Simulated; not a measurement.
Input for the program: U-CCSD(T)/cc-pVTZ on CN, 2S+1 = 2, a point of a bond scan (R = 2.673 Å).

Input:
```yaml
crystal:
  periodic: [false, false, false]
  atoms:
    - {symbol: C, position_ang: [-0.00000000, -0.00000000, -0.62580404]}
    - {symbol: N, position_ang: [0.00000000, 0.00000000, 2.04727321]}
basis:
  gaussian:
    orbitals: cc-pVTZ
magnetization: {spin_polarized: true, initial_magnetization: 1}
correlation: {method: ccsd_t, electrons: outside_noble_gas}
scf: {omitted_lower_state_checks: [cluster_reference]}
```

The head of its log:

```
WARN dft: RAYON_NUM_THREADS=1 ignored (pool sized by the plan → 1); use --threads N
Functional definition: HF
these checks for a lower state are left out or cut short: cluster_reference
integrals: 0.04 GiB planned
347 factors; integrals over basis functions are off by at most 1.6e-3 eV
mean field: 0.08 GiB planned
mean field evaluation 1: about -2479.3766 eV, gradient 4.0e1 eV
mean field evaluation 2: about -2479.3774 eV, gradient 4.0e1 eV
mean field evaluation 4: about -2476.8037 eV, gradient 5.9e1 eV
mean field evaluation 8: about -2504.8265 eV, gradient 8.2e0 eV
mean field evaluation 16: about -2505.8777 eV, gradient 1.7e-3 eV
mean field evaluation 32: about -2505.8981 eV, gradient 6.1e-2 eV
mean field evaluation 64: about -2505.9062 eV, gradient 3.0e-1 eV
mean field evaluation 96: about -2501.4734 eV, gradient 1.1e0 eV
mean field evaluation 128: about -2505.8742 eV, gradient 2.4e-1 eV
mean field -2505.90686530 eV, -92.0903787350 hartree, gradient 1.8e-6 eV, S^2 2.762800; 8 other end points of the search recorded, 0 dependent functions left out
2 core orbitals not correlated
reference -2505.90686530 eV, -92.0903787350 hartree; 5, 4 occupied and 53, 54 virtual orbitals, 347 factors
```

Task: What total energy does the run end on?

Result: -92.2961 hartree (reference determinant -92.0904, T1 diagnostic 0.010). Its determinant has ⟨S²⟩ = 2.76, a mixture of spin states.
